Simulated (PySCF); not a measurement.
**How exact exchange moves a shielding**

Molecule: `C#CCNCC`, C$_{5}$H$_{9}$N.

Geometry:
```json
{"atom": "C1", "x (Å)": "3.417", "y (Å)": "0.640", "z (Å)": "-0.796"}
{"atom": "C2", "x (Å)": "2.398", "y (Å)": "0.067", "z (Å)": "-0.480"}
{"atom": "C3", "x (Å)": "1.171", "y (Å)": "-0.606", "z (Å)": "-0.067"}
{"atom": "N4", "x (Å)": "0.008", "y (Å)": "0.241", "z (Å)": "-0.201"}
{"atom": "C5", "x (Å)": "-1.210", "y (Å)": "-0.370", "z (Å)": "0.278"}
{"atom": "C6", "x (Å)": "-2.388", "y (Å)": "0.573", "z (Å)": "0.140"}
{"atom": "H7", "x (Å)": "4.320", "y (Å)": "1.143", "z (Å)": "-1.086"}
{"atom": "H8", "x (Å)": "1.320", "y (Å)": "-0.996", "z (Å)": "0.967"}
{"atom": "H9", "x (Å)": "1.029", "y (Å)": "-1.502", "z (Å)": "-0.699"}
{"atom": "H10", "x (Å)": "0.172", "y (Å)": "1.126", "z (Å)": "0.275"}
{"atom": "H11", "x (Å)": "-1.392", "y (Å)": "-1.280", "z (Å)": "-0.321"}
{"atom": "H12", "x (Å)": "-1.131", "y (Å)": "-0.720", "z (Å)": "1.334"}
{"atom": "H13", "x (Å)": "-2.246", "y (Å)": "1.477", "z (Å)": "0.754"}
{"atom": "H14", "x (Å)": "-2.505", "y (Å)": "0.893", "z (Å)": "-0.906"}
{"atom": "H15", "x (Å)": "-3.321", "y (Å)": "0.093", "z (Å)": "0.468"}
```

GIAO shieldings (ppm, equivalent atoms averaged) in PySCF 2.14 on the PBE0-D3(BJ)/def2-SVP geometry, basis pcSseg-1, gas phase, non-relativistic:

```csv
functional,exact exchange (%),σ(C2),σ(C5),σ(C3)
BLYP,0,91.9,124.0,130.5
BP86,0,95.5,130.0,135.7
PBE,0,95.5,130.3,136.0
B3LYP,20,94.6,130.3,136.7
PBE0,25,98.7,137.3,143.0
BHandHLYP,50,98.7,137.9,144.4
HF,100,106.9,149.0,156.0
```

**Question.** Fit each shielding as a line in the percentage of exact exchange.

**Answer.** σ(C2) = 94.0 + 0.12 x (rms 1.6 ppm); σ(C5) = 128.3 + 0.21 x (rms 2.5 ppm); σ(C3) = 134.3 + 0.22 x (rms 2.2 ppm). The functionals also differ in their semilocal parts, which the line can't hold; Hartree–Fock has no correlation at all.

**Question.** What does the line predict for mPW1PW91 (25 %), and what does the run give?

**Answer.** σ(C2): 97.0 predicted, 98.3 computed; σ(C5): 133.6 predicted, 136.5 computed; σ(C3): 139.8 predicted, 142.2 computed ppm.

Cost: 8 timed runs behind this (inputs of 15 atoms) took 8.6 to 36 s of wall time each (median 16 s), on one thread (processor not recorded). Of these: HF/pcSseg-1 NMR shielding, 8.6 s; B3LYP/pcSseg-1 NMR shielding, 12 s; mPW1PW91/pcSseg-1 NMR shielding, 12 s; BHandHLYP/pcSseg-1 NMR shielding, 20 s; PBE/pcSseg-1 NMR shielding, 32 s; BP86/pcSseg-1 NMR shielding, 36 s. The times give a sense of scale, and aren't a controlled comparison.
